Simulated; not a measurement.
H$_{2}$MgS, SMILES `[MgH][SH]`. Charge 0, multiplicity 1.

(1) List the harmonic frequencies (cm⁻¹, unscaled) at PBE0-D4/def2-TZVP. (An estimate is asked.)

(2) Is this a minimum?

(3) Give the ideal-gas thermochemistry at 298.15 K and 1 bar (rigid rotor, harmonic oscillator; point group Cs, symmetry number 1).

Results:

(1) The calculation gave: 290, 316, 434, 528, 1648, 2699.

(2) Yes, all 6 modes are real.

(3) Zero-point energy 35.4 kJ/mol; H(298) − E = 48.8 kJ/mol; entropy 265.1 J/(mol·K), of which translation 159.6, rotation 87.7, vibration 17.8; G(298) − E = -30.3 kJ/mol.

Wall-clock times of runs on this molecule (4 atoms): PBE0-D4/def2-TZVP relaxation, 3.2 s; PBE0-D4/def2-TZVP vibrational analysis, 12 s. They ran on 2 threads (processor not recorded). The program was a development build.
